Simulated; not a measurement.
Input (wB97X-V/def2-TZVPD):

Input:
```yaml
crystal:
  periodic: [false, false, false]
  atoms:
    - {symbol: S, position_ang: [-0.00000000, -0.00000000, -1.55168481]}
    - {symbol: C, position_ang: [0.00000000, 0.00000000, 0.00000000]}
    - {symbol: S, position_ang: [0.00000000, 0.00000000, 1.55168481]}
basis:
  gaussian:
    orbitals: def2-TZVPD
hamiltonian:
  xc: {name: wB97X-V}
total_charge: 1
magnetization: {spin_polarized: true, initial_magnetization: 1}
output: {forces: true}
```

End of the output:

```
WARN dft: RAYON_NUM_THREADS=1 ignored (pool sized by the plan → 1); use --threads N
Functional definition: wB97X-V
integrals: 0.07 GiB planned
766 factors; their error is unknown
integrals: 0.10 GiB planned
165 factors; integrals over basis functions are off by at most 1.3e-4 eV
mean field: 0.76 GiB planned
mean field evaluation 1: about -22692.4281 eV, gradient 2.2e1 eV
mean field evaluation 2: about -22691.8684 eV, gradient 2.4e1 eV
mean field evaluation 4: about -22694.7056 eV, gradient 8.7e-1 eV
mean field evaluation 8: about -22694.7281 eV, gradient 3.0e-2 eV
mean field evaluation 16: about -22694.7668 eV, gradient 3.5e-4 eV
mean field -22694.76679588 eV, -834.0172966833 hartree, gradient 1.0e-5 eV, S^2 0.809945; 0 other end points of the search recorded, 0 dependent functions left out
the calculation of the forces begins
reference -22694.76679459 eV, -834.0172966358 hartree; 19, 18 occupied and 110, 111 virtual orbitals, 766 factors
Total energy: -22694.76679459 eV, -834.0172966358 hartree
Atom 0 at    -0.000000    -0.000000    -1.551685 Å, force    -0.000000     0.000000     0.316135 eV/Å
Atom 1 at     0.000000     0.000000     0.000000 Å, force     0.000000    -0.000000     0.000000 eV/Å
Atom 2 at     0.000000     0.000000     1.551685 Å, force    -0.000000     0.000000    -0.316135 eV/Å
Dipole moment:    -0.000000    -0.000000     0.000000 e Å
```
